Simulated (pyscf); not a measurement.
Elementary routes open to `[CH3][CH3]` + `[Cl]` [doublet] in the gas phase (doublet surface):
A. `[CH2][CH3]` [doublet] + `[ClH]` (C–H broken; Cl–H formed)
B. `[CH3][CH2][Cl]` + `[H]` [doublet] (C–H broken; C–Cl formed)
C. `[CH3][Cl]` + `[CH3]` [doublet] (C–C broken; C–Cl formed)

Optimised with ωB97X-D3(BJ)/def2-SVP in PySCF. Correlated levels are frozen-core, on RHF or UHF. ΔMP2 is the change of the MP2 total energy from the triple- to the quadruple-zeta basis.

### Question
Rank the routes by free-energy barrier at 1200 K, lowest first, for CCSD(T)/def2-TZVPP + ΔMP2(QZVPP) energies (ideal gas, 1 atm, RRHO with modes under 100 cm⁻¹ raised to 100, one conformer, R ln 2 for chiral ones without a mode under 150 cm⁻¹).

### Answer
A (19.6 kcal/mol), C (57.7 kcal/mol), B (64.3 kcal/mol)

Route A is the fastest of these, ahead of the next by 38.1 kcal/mol. The most stable products are those of A (ΔG = -19.7 kcal/mol), so kinetics and thermodynamics agree. At 298 K A is still the fastest. A: On the product side the descent ends in a complex, 4.3 kcal/mol under the separated species and 1.9 kcal/mol under the saddle at ωB97X-D3(BJ)/def2-TZVP. Only these routes are compared; each barrier is that of the saddle found, and lower ones may exist. The CCSD(T) − MP2 part came from the unnamed code, without density fitting, on the same reference. A UHF reference is spin-contaminated (<S²> up to 0.85), which harms MP2 most. Left out: orbital degeneracy and the spin-orbit lowering of Cl.
